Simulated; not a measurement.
Input file for the program: R-CCSD(T)/def2-TZVPPD on SiH4 (SMILES [SiH4]) with ghost functions, monomers drawn apart or pushed together. Files ending in .json are basis or fitting sets from the Basis Set Exchange.

Input:
```yaml
crystal:
  periodic: [false, false, false]
  atoms:
    - {symbol: Si, position_ang: [0.19509267, -0.00970973, 0.03556828]}
    - {symbol: H, position_ang: [-0.61411930, -1.17604210, 0.45011041]}
    - {symbol: H, position_ang: [-0.44401611, 1.23783362, 0.51022605]}
    - {symbol: H, position_ang: [0.27286745, 0.02523825, -1.44509722]}
    - {symbol: H, position_ang: [1.56163333, -0.11595340, 0.59032957]}
basis:
  gaussian:
    orbitals: def2-TZVPPD.json
    ghost_atoms:
      - {symbol: Se, position_ang: [-0.07326802, 0.02115114, 3.52541951]}
      - {symbol: H, position_ang: [0.34610623, 1.42313106, 3.38312222]}
      - {symbol: H, position_ang: [-1.46739765, 0.37301684, 3.21888086]}
magnetization: {spin_polarized: false}
correlation: {method: ccsd_t, electrons: outside_noble_gas}
scf: {lower_state_search: off}
```

The log:

```
Functional definition: HF
[...]
these checks for a lower state are left out or cut short: stability, starts, cluster_reference, orbital_swaps, neighbouring_geometries, increment
integrals: 0.89 GiB planned
1123 factors; integrals over basis functions are off by at most 1.7e-3 eV
mean field: 0.46 GiB planned
mean field evaluation 1: about -7924.8819 eV, gradient 1.0e1 eV
mean field evaluation 2: about -7924.8824 eV, gradient 1.0e1 eV
mean field evaluation 4: about -7925.5499 eV, gradient 3.5e-1 eV
mean field evaluation 8: about -7925.5506 eV, gradient 1.4e-5 eV
mean field -7925.55061154 eV, -291.2586128430 hartree, gradient 5.8e-7 eV, S^2 0.000000; 0 other end points of the search recorded, 0 dependent functions left out
5 core orbitals not correlated
reference -7925.55061154 eV, -291.2586128430 hartree; 4, 4 occupied and 198, 198 virtual orbitals, 1123 factors
second order -3.92505633 eV of doubles, -0.00000000 eV of singles
coupled cluster: 0.95 GiB planned
cycle   1  -4.51333315 eV  change   -5.9e-1 eV  update   5.5e-2
cycle   2  -4.73050890 eV  change   -2.2e-1 eV  update   1.9e-2
cycle   3  -4.73647699 eV  change   -6.0e-3 eV  update   4.3e-3
cycle   4  -4.73486302 eV  change    1.6e-3 eV  update   1.5e-3
cycle   5  -4.73448816 eV  change    3.7e-4 eV  update   4.3e-4
cycle   6  -4.73448210 eV  change    6.1e-6 eV  update   1.0e-4
cycle   7  -4.73449948 eV  change   -1.7e-5 eV  update   2.8e-5
cycle   8  -4.73450439 eV  change   -4.9e-6 eV  update   8.0e-6
perturbative correction -0.10621469 eV, -0.0039033180 hartree
Total energy: -7930.39133063 eV, -291.4365059883 hartree
Checks for a lower state left out: stability, starts, cluster_reference, orbital_swaps, neighbouring_geometries, increment
```

The calculation finished and met its thresholds.

Cost: roughly 2.3 core-minutes.
